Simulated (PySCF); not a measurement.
**One shape, several levels: C2H3N (SMILES [C-]#[N+]C)**

Wanted: a comparison of 6 runs (HF/STO-3G, B2PLYP/def2-SVPD, M06-L/def2-SVPD, r2SCAN/def2-SVPD, SCS-MP2/def2-SVPD, CCSD(T)/def2-SVPD) of C2H3N. The job is set up through a Python script.

The calculation is run with PySCF 2.14.0.

3 further runs of the same task are left out: 3 set aside as unsound or not needed.

## (1) The molecule

The species is C2H3N (6 atoms), meant as a singlet with charge 0. SMILES: `[C-]#[N+]C`. The C3–H4 distance was set to 1.418 Å, away from the relaxed value.

Bond lengths: C1–N2 1.164 Å, N2–C3 1.409 Å, C3–H5 1.091 Å, C3–H6 1.091 Å. Angles: C1–N2–C3 180.0°, N2–C3–H5 109.9°, N2–C3–H6 109.9°, H5–C3–H6 109.1°. A long bond or contact: C3–H4 1.418 Å.

## (2) The energy at HF/STO-3G (run 1)

File input.py:

```python
from pyscf import gto

system = gto.M(
    atom=[
    ('C', (1.083946, -1.652051, 1.029317)),
    ('N', (0.639716, -0.694651, 0.538137)),
    ('C', (0.101986, 0.464539, -0.056543)),
    ('H', (-1.130780, 0.156250, -0.686030)),
    ('H', (0.795356, 0.854299, -0.803023)),
    ('H', (-0.067704, 1.227359, 0.704517)),
],
    max_memory=1860,
    verbose=4,
    basis='sto-3g',
)

calc0 = system.RHF()
calc0.conv_tol = 1e-10
calc0.kernel()
if not calc0.converged:
    calc0 = calc0.newton().run(calc0.mo_coeff, calc0.mo_occ)

e_tot = calc0.e_tot
print('E = %.10f Eh' % e_tot)
```

Command:

```sh
$ OMP_NUM_THREADS=1 python input.py
```

The program printed:

```text
PySCF version 2.14.0

[... 58 lines left out ...]
converged SCF energy = -130.175838667417
E = -130.1758386674 Eh
```

Run time: 0.81 s. Hardware: 1 thread of Arm Neoverse V1, shared host; peak memory 0.12 GiB.

## (3) A single-point energy at B2PLYP/def2-SVPD (run 2)

File calc.py:

```python
from pyscf import gto, dft, mp

system = gto.Mole()
system.atom = '''
C        1.083946      -1.652051       1.029317
N        0.639716      -0.694651       0.538137
C        0.101986       0.464539      -0.056543
H       -1.130780       0.156250      -0.686030
H        0.795356       0.854299      -0.803023
H       -0.067704       1.227359       0.704517
'''
system.verbose = 4
system.basis = 'def2-svpd'
system.max_memory = 1860
system.build()

mf = dft.RKS(system)
mf.xc = '0.53*HF + 0.47*B88, 0.73*LYP'
mf.grids.level = 5
mf.conv_tol = 1e-10
mf.kernel()
if not mf.converged:
    mf = mf.newton().run(mf.mo_coeff, mf.mo_occ)

pt = mp.MP2(mf, frozen=3).run()
e_tot = mf.e_tot + 0.27 * pt.e_corr
print('PT2 part  %.8f' % (0.27 * pt.e_corr))
print(f'total energy: {e_tot:.8f} hartree')
```

Command:

```sh
$ OMP_NUM_THREADS=1 python calc.py
```

The program printed:

```text
PySCF version 2.14.0

[... 76 lines left out ...]
converged SCF energy = -132.307058055885
[... 1 line left out ...]
******** <class 'pyscf.mp.mp2.RMP2'> ********
nocc = 8, nmo = 81
frozen orbitals 3
E(RMP2) = -132.848028661875  E_corr = -0.540970605989582
E(SCS-RMP2) = -132.841666497972  E_corr = -0.53460844208638
E_corr(same-spin) = -0.132180328962829
E_corr(oppo-spin) = -0.408790277026753
PT2 part  -0.14606206
total energy: -132.45312012 hartree
```

Run time: 11 s. Hardware: 1 thread of Arm Neoverse V1, shared host; peak memory 0.4 GiB.

Runs 3 to 5 aren't shown in full; the table further down has their settings and results.

## (4) A single-point energy at CCSD(T)/def2-SVPD (run 6)

File input.xyz:

```xyz
6

C      1.083946    -1.652051     1.029317
N      0.639716    -0.694651     0.538137
C      0.101986     0.464539    -0.056543
H     -1.130780     0.156250    -0.686030
H      0.795356     0.854299    -0.803023
H     -0.067704     1.227359     0.704517
```

File input.py:

```python
from pyscf import gto, cc

molecule = gto.Mole()
molecule.atom = 'input.xyz'
molecule.max_memory = 1860
molecule.verbose = 3
molecule.basis = 'def2-svpd'
molecule.build()

calc0 = molecule.RHF()
calc0.conv_tol = 1e-10
calc0.kernel()
if not calc0.converged:
    calc0 = calc0.newton().run(calc0.mo_coeff, calc0.mo_occ)

mycc = cc.CCSD(calc0, frozen=3)
mycc.kernel()
e_t = mycc.ccsd_t()
e_final = mycc.e_tot + e_t
print(f'total energy: {e_final:.8f} hartree')
```

Command:

```sh
$ OMP_NUM_THREADS=1 python input.py
```

The program printed:

```text
converged SCF energy = -131.75766258045
E(CCSD) = -132.2179776982709  E_corr = -0.4603151178210235
CCSD(T) correction = -0.0191803647968142
total energy: -132.23715806 hartree
```

Run time: 17 s. Hardware: 1 thread of Arm Neoverse V1, shared host; peak memory 0.39 GiB.

## (5) The series

```csv
run,level,frozen core orbitals,integration grid,energy (Eh),dipole moment (D) of the reference,HOMO energy (eV),LUMO energy (eV),wall time
1,HF/STO-3G,–,–,-130.175839,2.81,-10.44,8.99,0.81 s
2,B2PLYP/def2-SVPD,3,5,-132.453120,3.60,-10.23,0.68,11 s
3,M06-L/def2-SVPD,–,5,-132.565356,3.77,-7.41,-1.08,25 s
4,r2SCAN/def2-SVPD,–,5,-132.501581,3.82,-7.47,-1.08,23 s
5,SCS-MP2/def2-SVPD,3,–,-132.186772,3.44,-12.39,2.28,1.6 s
6,CCSD(T)/def2-SVPD,3,–,-132.237158,3.44,-12.39,2.28,17 s
```

## (6) What came out

| quantity | value |
| --- | --- |
| run 6: total energy | -132.23716 Eh |
| run 6: dipole moment (Hartree–Fock density) | 3.44 D |
| run 6: HOMO energy (Hartree–Fock orbitals) | -12.39 eV |
| run 6: LUMO energy (Hartree–Fock orbitals) | 2.28 eV |
| run 6: HOMO–LUMO gap (Hartree–Fock orbitals) | 14.67 eV |
| run 6: correlation energy (3 core orbitals frozen) | -479.5 mEh |
| run 6: (T) correction | -19.18 mEh |
| run 6: T1 diagnostic | 0.015 |

**Reading.** Over runs 1, 2, 3, 4 the dipole moment (its size) runs from 2.81 D (HF/STO-3G) to 3.82 D (r2SCAN/def2-SVPD). The two ends differ in method and basis. Over runs 1, 2, 3, 4 the HOMO–LUMO gap runs from 6.33 eV (M06-L/def2-SVPD) to 19.43 eV (HF/STO-3G). Totals of different functionals can't be ranked against each other. In run 1 the basis is minimal, so the values are rough. All runs together took 79 s, the longest 25 s.
